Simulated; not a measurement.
A run for the program: U-CCSD(T)/cc-pV(T+d)Z on CH3Cl (SMILES CCl), a point of a bond scan (R = 4.127 Å). Files ending in .json are basis or fitting sets from the Basis Set Exchange.

Input:
```yaml
crystal:
  periodic: [false, false, false]
  atoms:
    - {symbol: C, position_ang: [-1.13203086, -0.05804105, -0.02637259]}
    - {symbol: Cl, position_ang: [2.98857080, 0.15322885, 0.06962387]}
    - {symbol: H, position_ang: [-1.42221607, -0.70023707, -0.85239315]}
    - {symbol: H, position_ang: [-1.47516431, -0.47156717, 0.91712554]}
    - {symbol: H, position_ang: [-1.52253074, 0.94518825, -0.16770178]}
basis:
  gaussian:
    orbitals: cc-pV_T+d_Z.json
correlation: {method: ccsd_t, electrons: outside_noble_gas}
scf: {omitted_lower_state_checks: [cluster_reference]}
magnetization: {spin_polarized: true, initial_magnetization: 0}
```

The head of its log:

```
WARN dft: RAYON_NUM_THREADS=1 ignored (pool sized by the plan → 1); use --threads N
Functional definition: HF
these checks for a lower state are left out or cut short: cluster_reference
integrals: 0.23 GiB planned
626 factors; integrals over basis functions are off by at most 1.0e-3 eV
mean field: 0.23 GiB planned
mean field evaluation 1: about -13573.5605 eV, gradient 1.8e1 eV
mean field evaluation 2: about -13573.5595 eV, gradient 1.8e1 eV
mean field evaluation 4: about -13575.8206 eV, gradient 7.2e0 eV
mean field evaluation 8: about -13576.3602 eV, gradient 2.6e-1 eV
mean field evaluation 16: about -13576.3587 eV, gradient 4.1e-4 eV
mean field evaluation 32: about -13576.3610 eV, gradient 3.4e-1 eV
mean field evaluation 64: about -13578.9376 eV, gradient 1.2e1 eV
mean field evaluation 96: about -13579.9432 eV, gradient 8.5e-1 eV
mean field evaluation 128: about -13579.9722 eV, gradient 3.4e-2 eV
mean field evaluation 160: about -13579.9722 eV, gradient 5.8e-6 eV
mean field -13579.97224238 eV, -499.0547750716 hartree, gradient 5.8e-6 eV, S^2 1.015190; 13 other end points of the search recorded, 0 dependent functions left out
6 core orbitals not correlated
reference -13579.97224238 eV, -499.0547750716 hartree; 7, 7 occupied and 98, 98 virtual orbitals, 626 factors
```

Problem. Predict the final total energy.

Solution. -499.4264 hartree (reference determinant -499.0548, T1 diagnostic 0.009). Its determinant has ⟨S²⟩ = 1.02, a mixture of spin states.
